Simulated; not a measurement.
C2H4FNO (`O=CNCF`). Total charge 0; spin multiplicity 1.

Cartesian coordinates in Å:
```
O 1.2756 1.1921 0.9678
C 0.3634 0.4547 1.2348
N -0.4132 -0.1939 0.3181
C -0.1405 -0.1584 -1.0687
F 0.6129 -1.2512 -1.4594
H 0.0437 0.2443 2.2720
H -1.1043 -0.8400 0.6612
H 0.4319 0.7430 -1.2854
H -1.0696 -0.1907 -1.6403
```

Q: List the harmonic frequencies (cm⁻¹, unscaled) at PBE0-D4/def2-TZVP. (Best estimate.)

A: Computed: 90, 225, 293, 543, 558, 754, 1011, 1039, 1048, 1136, 1232, 1306, 1422, 1433, 1491, 1543, 1833, 2975, 3092, 3164, 3651.

Q: Is this a minimum?

A: Yes, all 21 modes are real.

Q: Give the ideal-gas thermochemistry at 298.15 K and 1 bar (rigid rotor, harmonic oscillator; point group C1, symmetry number 1).

A: Zero-point energy 178.5 kJ/mol; H(298) − E = 194.6 kJ/mol; entropy 306.3 J/(mol·K), of which translation 163.0, rotation 106.5, vibration 36.8; G(298) − E = 103.2 kJ/mol. Modes under 100 cm⁻¹ are hindered rotations or soft bends, so the harmonic entropy is rough.

Wall-clock times of runs on this molecule (9 atoms): PBE0-D4/def2-TZVP relaxation, 81 s; PBE0-D4/def2-TZVP vibrational analysis, 2 min. They ran on 2 threads of AMD EPYC 7B13. The hosts were shared with other jobs. The program was a development build.
